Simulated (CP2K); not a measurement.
**S2O (Disulfur monoxide) at 3 levels**

Wanted: a comparison of 3 runs (AM1, DFTB2-UFF, GFN1-xTB) of S2O (Disulfur monoxide). 

The results are computed with CP2K 2026.2.

7 further runs of the same task are left out: 6 that didn't finish, 1 set aside as unsound or not needed.

### 1 The molecule

S2O: 3 atoms, total charge 0, spin state singlet. SMILES: `O=S=S`. The O1–S2 distance was set to 2.180 Å, away from the relaxed value.

Bond lengths: S2–S3 1.880 Å. A long bond or contact: O1–S2 2.180 Å.

### 2 A single-point energy at AM1 (run 1)

Input file molecule.xyz:

```xyz
3

O      0.412887     1.908753     0.665277
S      0.529120    -0.205510     0.148940
S     -0.980740    -0.998510    -0.642110
```

Input file calc.inp:

```
&GLOBAL
   PROJECT_NAME calc
   RUN_TYPE ENERGY
   PRINT_LEVEL MEDIUM
&END GLOBAL

&FORCE_EVAL
   METHOD QS
   &DFT
      CHARGE 0
      MULTIPLICITY 1
      &QS
         METHOD AM1
         EPS_DEFAULT 1.0E-10
         &SE
            &COULOMB
               CUTOFF [angstrom] 50
               RC_RANGE [angstrom] 0
            &END COULOMB
            &EXCHANGE
               CUTOFF [angstrom] 50
               RC_RANGE [angstrom] 0
            &END EXCHANGE
         &END SE
      &END QS
      &POISSON
         PERIODIC NONE
         POISSON_SOLVER ANALYTIC
      &END POISSON
      &SCF
         SCF_GUESS ATOMIC
         EPS_SCF 1.0E-06
         MAX_SCF 150
         &DIAGONALIZATION
            ALGORITHM STANDARD
         &END DIAGONALIZATION
         &MIXING
            METHOD DIRECT_P_MIXING
            ALPHA 0.4
         &END MIXING
      &END SCF
      &PRINT
         &MOMENTS
            PERIODIC F
            REFERENCE COM
            MAX_MOMENT 1
         &END MOMENTS
         &MO ON
            ENERGIES T
            OCCUPATION_NUMBERS T
            NDIGITS 6
            &EACH
               QS_SCF 0
            &END EACH
            ADD_LAST NUMERIC
         &END MO
         &HIRSHFELD OFF
         &END HIRSHFELD
      &END PRINT
   &END DFT
   &SUBSYS
      &CELL
         ABC [angstrom] 11.5 12.9 11.3
         PERIODIC NONE
      &END CELL
      &TOPOLOGY
         COORD_FILE_NAME molecule.xyz
         COORD_FILE_FORMAT XYZ
         &CENTER_COORDINATES
         &END CENTER_COORDINATES
      &END TOPOLOGY
   &END SUBSYS
&END FORCE_EVAL
```

The run is started by

```console
$ OMP_NUM_THREADS=1 cp2k.psmp -i calc.inp -o calc.out
```

Standard output:

```text
CP2K| version string:                                       CP2K version 2026.2
[...]
 GLOBAL| Method name                                                        CP2K
[...]
 GLOBAL| Run type                                                         ENERGY
[...]
                             - Atoms:                                          3
[...]
                             - Spherical basis functions:                     12
[...]
 Number of electrons:                                                         18
[...]
     1 P_Mix/Diag. 0.40E+00    0.0     0.65569757       -24.1435134468 -2.41E+01
[...]
    34 DIIS/Diag.  0.25E-06    0.0     0.00000017       -25.8229743529 -7.99E-13
  *** SCF run converged in    34 steps ***
  Core-core repulsion energy [eV]:                            592.56499323015521
  Core Hamiltonian energy [eV]:                             -1152.33695184248154
  Two-electron integral energy [eV]:                         -285.81381764480511
  Electronic energy [eV]:                                   -1295.24386066488410
  Total energy [eV]:                                         -702.67886743472900
  Atomic reference energy [eV]:                               707.90538106649205
  Heat of formation [kcal/mol]:                               120.52627714861896
[...]
 SE_DIPOLE| Moment [Debye]         -0.32060360       3.25455860       0.74033118
 SE_DIPOLE| Derivative [a.u.]       0.00000000       0.00000000       0.00000000
 ENERGY| Total FORCE_EVAL ( QS ) energy [hartree]            -25.822974352898481
[...]
```

Wall time 0.33 s (1 thread of Arm Neoverse V1, shared host).

### 3 The energy at DFTB2-UFF (run 2)

molecule.xyz is that of step 2.

Input file mol.inp:

```
&GLOBAL
   PROJECT_NAME mol
   RUN_TYPE ENERGY
   PRINT_LEVEL MEDIUM
&END GLOBAL

&FORCE_EVAL
   METHOD Quickstep
   &DFT
      CHARGE 0
      MULTIPLICITY 1
      &QS
         METHOD DFTB
         EPS_DEFAULT 1.0E-10
         &DFTB
            SELF_CONSISTENT T
            DISPERSION T
            &PARAMETER
               PARAM_FILE_PATH DFTB/scc
               PARAM_FILE_NAME scc_parameter
               UFF_FORCE_FIELD uff_table
            &END PARAMETER
         &END DFTB
      &END QS
      &POISSON
         PERIODIC NONE
         POISSON_SOLVER ANALYTIC
      &END POISSON
      &SCF
         SCF_GUESS ATOMIC
         EPS_SCF 1.0E-06
         MAX_SCF 50
         &OT ON
            MINIMIZER DIIS
            PRECONDITIONER FULL_ALL
         &END OT
         &OUTER_SCF
            EPS_SCF 1.0E-06
            MAX_SCF 5
         &END OUTER_SCF
      &END SCF
      &PRINT
         &MOMENTS
            PERIODIC F
            REFERENCE COM
            MAX_MOMENT 1
         &END MOMENTS
         &MO_CUBES
            NLUMO 1
            NHOMO -1
            WRITE_CUBE F
         &END MO_CUBES
         &HIRSHFELD OFF
         &END HIRSHFELD
      &END PRINT
   &END DFT
   &SUBSYS
      &CELL
         ABC [angstrom] 17.5 18.9 17.3
         PERIODIC NONE
      &END CELL
      &TOPOLOGY
         COORD_FILE_NAME molecule.xyz
         COORD_FILE_FORMAT XYZ
         &CENTER_COORDINATES
         &END CENTER_COORDINATES
      &END TOPOLOGY
   &END SUBSYS
&END FORCE_EVAL
```

The run is started by

```console
$ OMP_NUM_THREADS=1 cp2k.psmp -i mol.inp > mol.out 2>&1
```

Standard output:

```text
CP2K| version string:                                       CP2K version 2026.2
[...]
 GLOBAL| Method name                                                        CP2K
[...]
 GLOBAL| Run type                                                         ENERGY
[...]
                             - Atoms:                                          3
[...]
                             - Spherical basis functions:                     22
[...]
 Number of electrons:                                                         18
[...]
     1 OT DIIS     0.15E+00    0.0     0.33924255        -6.4761842195 -6.48E+00
[...]
     7 OT DIIS     0.15E+00    0.0     0.00000007        -8.0353137158 -5.17E-11
  *** SCF run converged in     7 steps ***
[...]
 TB_DIPOLE| Moment [Debye]         -0.06300451      -2.54008788      -0.69825907
 TB_DIPOLE| Derivative [a.u.]       0.00000000       0.00000000       0.00000000
 *** WARNING in qs_scf_post_tb.F:608 :: Printing of MO cube files not ***
 *** implemented for TB methods.                                      ***
 ENERGY| Total FORCE_EVAL ( QS ) energy [hartree]             -8.035313715814835
[...]
```

It took 0.73 s on 1 thread of Arm Neoverse V1, shared host.

### 4 A single-point energy at GFN1-xTB (run 3)

Input file job.inp:

```
&GLOBAL
    PROJECT job
    RUN_TYPE ENERGY
    PRINT_LEVEL MEDIUM
&END GLOBAL

&FORCE_EVAL
    METHOD QS
    &DFT
        &QS
            METHOD XTB
            EPS_DEFAULT 1.0E-10
            &XTB
                GFN_TYPE 1
                CHECK_ATOMIC_CHARGES F
            &END XTB
        &END QS
        &POISSON
            PERIODIC NONE
            POISSON_SOLVER ANALYTIC
        &END POISSON
        &SCF
            SCF_GUESS ATOMIC
            EPS_SCF 1.0E-07
            MAX_SCF 30
            &OT
                MINIMIZER DIIS
                PRECONDITIONER FULL_ALL
            &END OT
            &OUTER_SCF
                EPS_SCF 1.0E-07
                MAX_SCF 8
            &END OUTER_SCF
        &END SCF
        &PRINT
            &MOMENTS
                PERIODIC F
                REFERENCE COM
                MAX_MOMENT 1
            &END MOMENTS
            &MO_CUBES
                NLUMO 5
                NHOMO -1
                WRITE_CUBE F
            &END MO_CUBES
            &HIRSHFELD OFF
            &END HIRSHFELD
        &END PRINT
    &END DFT
    &SUBSYS
        &CELL
            ABC 17.5 18.9 17.3
            PERIODIC NONE
        &END CELL
        &COORD
            O      0.412887     1.908753     0.665277
            S      0.529120    -0.205510     0.148940
            S     -0.980740    -0.998510    -0.642110
        &END COORD
        &TOPOLOGY
            &CENTER_COORDINATES
            &END CENTER_COORDINATES
        &END TOPOLOGY
    &END SUBSYS
&END FORCE_EVAL
```

The run is started by

```console
$ OMP_NUM_THREADS=1 cp2k.psmp job.inp > job.out
```

Standard output:

```text
CP2K| version string:                                       CP2K version 2026.2
[...]
 GLOBAL| Method name                                                        CP2K
[...]
 GLOBAL| Run type                                                         ENERGY
[...]
                             - Atoms:                                          3
[...]
                             - Spherical basis functions:                     22
[...]
 Number of electrons:                                                         18
[...]
     1 OT DIIS     0.15E+00    0.0     0.39491007       -11.0082139547 -1.10E+01
[...]
    11 OT DIIS     0.15E+00    0.0     0.00000007       -11.8476403957 -4.24E-12
  *** SCF run converged in    11 steps ***
[...]
 TB_DIPOLE| Moment [Debye]         -0.68338296      -4.70191929      -1.51048512
 TB_DIPOLE| Derivative [a.u.]       0.00000000       0.00000000       0.00000000
[...]
 ENERGY| Total FORCE_EVAL ( QS ) energy [hartree]            -11.847640395672810
[...]
```

Wall time 0.67 s (1 thread of Arm Neoverse V1, shared host).

### 5 The series

| run | level | iteration cap | solver | energy (Eh) | dipole moment (D) | HOMO energy (eV) | wall time |
| --- | --- | --- | --- | --- | --- | --- | --- |
| 1 | AM1 | 150 | DIAG | -25.822974 | 3.35 | -9.82 | 0.33 s |
| 2 | DFTB2-UFF | 50 | OT | -8.035314 | 2.64 | – | 0.73 s |
| 3 | GFN1-xTB | 30 | OT | -11.847640 | 4.99 | -13.28 | 0.67 s |

### 6 What came out

| quantity | value |
| --- | --- |
| run 3: total energy | -11.84764 Eh |
| run 3: dipole moment (from atomic charges alone) | 4.99 D |
| run 3: HOMO energy | -13.28 eV |
| run 3: dispersion energy | -2.19 kJ/mol |

The dipole moment (its size) runs from 2.64 D (DFTB2-UFF) to 4.99 D (GFN1-xTB). Some of these are taken from atomic charges alone. Force-field and semi-empirical energies have zeros of their own, so their totals don't compare. All runs together took 1.7 s, the longest 0.73 s.
